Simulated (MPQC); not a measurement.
# SiH2 (SMILES [H][Si][H]) at SVWN5/aug-cc-pVDZ

What is the vertical singlet–triplet gap of SiH2 at SVWN5/aug-cc-pVDZ? 

The results are computed with MPQC 2.3.1.

6 further runs of the same task are left out: 6 set aside as unsound or not needed.

### 1 The structure to begin with

SiH2: 3 atoms, total charge 0, spin state singlet. SMILES: `[H][Si][H]`. Geometry: relaxed at GFN2-xTB.

Bond lengths: Si1–H2 1.486 Å, Si1–H3 1.485 Å. Angles: H2–Si1–H3 97.1°.

### 2 The energy at SVWN5/aug-cc-pVDZ

mol.in

```
% RKS/aug-cc-pVDZ
basis: aug-cc-pVDZ
method: RKS (xc = SVWN5)
symmetry: c1
checkpoint: no
optimize: no
multiplicity: 1
memory: 1000000000
molecule:
  Si 0.005220 -0.008160 -0.655700
  H  1.110230 -0.020010 0.337410
  H  -1.115450 0.028170 0.318290
```

Started as:

```
$ mpqc mol.in > mol.out
```

The log of the run (excerpt; [...] marks lines left out):

```text
MPQC: Massively Parallel Quantum Chemistry
[...]
      CLSCF::init: total charge = 0
[...]
      nbasis = 11
[...]
      iter     1 energy = -285.9814016771 delta = 6.80981e-01
[...]
  Integrated electron density error = -0.000006509041
  iter     1 energy = -289.0266265206 delta = 1.51872e-01
  Integrated electron density error = 0.000006581490
  iter     2 energy = -289.3682033587 delta = 7.11498e-02
[...]
  Integrated electron density error = -0.000000313067
  iter     7 energy = -289.4143970127 delta = 6.77564e-05
  Integrated electron density error = -0.000000303900
  iter     8 energy = -289.4143970359 delta = 1.35869e-05
  Integrated electron density error = -0.000000303851
  iter     9 energy = -289.4143970316 delta = 7.62164e-06
  Integrated electron density error = -0.000000303860
  iter    10 energy = -289.4143970392 delta = 4.80157e-06
[...]
  LUMO is     9   A =  -0.156834
  total scf energy = -289.4143970392
Value of the MolecularEnergy: -289.4143970392
[...]
        symmetry = c1
[...]
```

Wall time 4.5 s (1 thread of Intel Xeon at 2.50GHz (Skylake/Cascade Lake), shared host).

### 3 The triplet, same level

mol.in

```
% job: H2Si
optimize: no
memory: 1000000000
molecule:
  Si     0.005220    -0.008160    -0.655700
  H      1.110230    -0.020010     0.337410
  H     -1.115450     0.028170     0.318290
method: UKS (xc = SVWN5)
multiplicity: 3
checkpoint: no
symmetry: c1
basis: aug-cc-pVDZ
```

Started as:

```
$ mpqc mol.in > mol.out
```

The log of the run (excerpt; [...] marks lines left out):

```text
MPQC: Massively Parallel Quantum Chemistry
[...]
      USCF::init: total charge = 0
[...]
      iter     1 energy = -286.3144389953 delta = 6.54451e-01
[...]
  Integrated electron density error = -0.000030871466
  iter     1 energy = -289.2104839197 delta = 1.46883e-01
  Integrated electron density error = 0.000019178848
  iter     2 energy = -289.3682759492 delta = 4.00667e-02
[...]
  Integrated electron density error = -0.000000187186
  iter    12 energy = -289.3787913487 delta = 9.03011e-06
  Integrated electron density error = -0.000000186910
  iter    13 energy = -289.3787913650 delta = 5.00087e-06
  Integrated electron density error = -0.000000186637
  iter    14 energy = -289.3787913698 delta = 2.68663e-06
  Integrated electron density error = -0.000000186543
  iter    15 energy = -289.3787913712 delta = 1.49198e-06
[...]
  <S^2>      = 2.001822
  total scf energy = -289.3787913712
Value of the MolecularEnergy: -289.3787913712
[...]
        symmetry = c1
[...]
        nbasis = 45
[...]
      nalpha = 9
      nbeta = 7
[...]
```

It took 9.3 s on 1 thread of Intel Xeon at 2.50GHz (Skylake/Cascade Lake), shared host.

### 4 Results

At SVWN5/aug-cc-pVDZ:

| quantity | value |
| --- | --- |
| singlet: total energy | -289.41440 Eh |
| singlet: HOMO energy | -5.67 eV |
| singlet: LUMO energy | -4.27 eV |
| singlet: HOMO–LUMO gap | 1.41 eV |
| triplet: total energy | -289.37879 Eh |
| triplet: ⟨S²⟩ | 2.002 |
| vertical energy of the triplet above the singlet | 0.969 eV |

In words: At this shape the triplet lies 0.97 eV (93.5 kJ/mol) above the singlet.
